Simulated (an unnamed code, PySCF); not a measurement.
Molecule: sum formula BNH5, net charge 0, doublet state. It need not be the lowest isomer of its formula. 
Coordinates optimised at B3LYP-D3(BJ)/def2-TZVP (unnamed code):
```xyz
7

B     -0.9601     0.1312    -0.0137
N      0.6350    -0.1348    -0.0398
H     -1.2139     1.2024    -0.4773
H     -1.4396    -0.2957     0.9936
H      0.8305    -1.1085     0.1748
H      1.1723     0.4349     0.6229
H      1.0057     0.0542    -0.9668
```
Charge 0, spin multiplicity 2.


Quantity: enthalpy of formation at 298 K (from the atomisation energy, B3LYP-D3(BJ)/def2-TZVP harmonic zero-point and thermal terms from PySCF, and the atoms' enthalpies of formation in the G2/97 table, which holds older values for B and Si; no spin-orbit terms, and no core term in the frozen-core levels), in kcal/mol. Correlated levels leave the core frozen unless marked. UHF or UKS for open shells. No spin-orbit coupling. No relativistic terms. The coupled-cluster limit lacks core correlation, which all-electron functionals hold. Basis-set limits of correlation are two-point, X^-3; Hartree-Fock from the larger set. The bracket is a focal-point correction in the basis named.

```tsv
level	program	enthalpy of formation at 298 K (kcal/mol)
HF/def2-TZVPD	PySCF	174.0
r2SCAN/def2-TZVPD	unnamed code	33.0
PBE0-D4/def2-TZVPD	unnamed code + dftd4	34.4
TPSSh-D3(BJ)/def2-TZVPD	PySCF + dftd3	27.2
SCS-MP2/6-31G	unnamed code	119.1
CCSD(T)/def2-TZVPP	unnamed code	48.8
RI-MP2/CBS(aug-cc-pVTZ,aug-cc-pVQZ)+[CCSD(T)-MP2]/aug-cc-pVTZ	unnamed code	36.6
```
